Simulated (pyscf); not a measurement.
## Four-centre exchange: H₂N–SiH₃ + H₂O -> H₂N–SiH₃ + H₂O

Gas phase, singlet surface, charge 0. Bonds broken: Si2–H5, O8–H9. Bonds formed: Si2–H9, H5–O8. Structures and frequencies: ωB97X-D3(BJ)/def2-SVP in PySCF. MP2 and CC: frozen core, UHF for open shells. ΔMP2 is the change of the MP2 total energy from the triple- to the quadruple-zeta basis.

Transition state (Å):

```xyz
10

N      0.3704     1.2665    -0.5179
Si    -0.5913    -0.2095    -0.3258
H      1.3281     1.2312    -0.1804
H      0.3706     1.6988    -1.4390
H     -0.0384    -1.0771     1.6893
H     -0.2089    -1.2870    -1.3229
H     -1.9616     0.1841    -0.8225
O     -0.6925    -1.0222     2.5419
H     -1.2908    -0.6395     1.7271
H     -0.3970    -0.2014     2.9878
```

One imaginary mode, 1532i cm⁻¹; descent along it reached the two sides named, in the forms told below.

| bond | change | reactant side (Å) | saddle | product side |
|---|---|---|---|---|
| Si2–H5 | breaks | 1.510 | 2.263 | 3.4 |
| O8–H9 | breaks | 0.963 | 1.081 | 2.7 |
| Si2–H9 | forms | 3.8 | 2.211 | 1.468 |
| H5–O8 | forms | 3.0 | 1.076 | 0.961 |

Electronic energies relative to the separated reactants (kcal/mol):

| level | barrier | reaction energy | reverse barrier |
|---|---|---|---|
| ωB97X-D3(BJ)/def2-TZVP | 73.2 | 0.0 | 73.2 |
| PBE/def2-TZVP | 61.5 | 0.0 | 61.5 |
| r²SCAN/def2-TZVP | 68.6 | 0.0 | 68.6 |
| B3LYP-D3(BJ)/def2-TZVP | 70.4 | 0.0 | 70.4 |
| PBE0-D3(BJ)/def2-TZVP | 67.0 | 0.0 | 67.0 |
| M06-2X/def2-TZVP | 73.1 | 0.0 | 73.1 |
| ωB97M-D3(BJ)/def2-TZVP | 71.3 | 0.0 | 71.3 |
| HF/def2-TZVP | 94.3 | 0.0 | 94.3 |
| MP2/def2-QZVPP | 74.9 | 0.0 | 74.9 |
| CCSD/def2-TZVPP | 78.0 | 0.0 | 78.0 |
| CCSD(T)/def2-TZVPP | 74.6 | 0.0 | 74.6 |
| CCSD(T)/def2-TZVPP + ΔMP2(QZVPP) | 74.9 | 0.0 | 74.9 |

With CCSD(T)/def2-TZVPP + ΔMP2(QZVPP) energies and thermal terms (ideal gas, 1 atm, RRHO with modes under 100 cm⁻¹ raised to 100, one conformer, R ln 2 for rigid chiral ones), in kcal/mol:

```
T (K)   ΔH‡    ΔG‡   ΔH   ΔG
-----  ----  -----  ---  ---
298    73.4   82.8  0.0  0.0
600    73.6   92.3  0.0  0.0
900    74.2  101.5  0.0  0.0
1200   75.0  110.5  0.0  0.0
```

On the reactant side the descent ends in a complex (not fully relaxed), 4.2 kcal/mol under the separated species and 77.4 kcal/mol under the saddle at ωB97X-D3(BJ)/def2-TZVP. The same reactants have a lower exit, to HO–SiH₃ + NH₃ (barrier +18.9 kcal/mol at ωB97M-D3(BJ), against +71.3 kcal/mol here). One saddle was located; it need not be the lowest between these sides. The CCSD(T) − MP2 part came from the unnamed code, without density fitting, on the same reference.
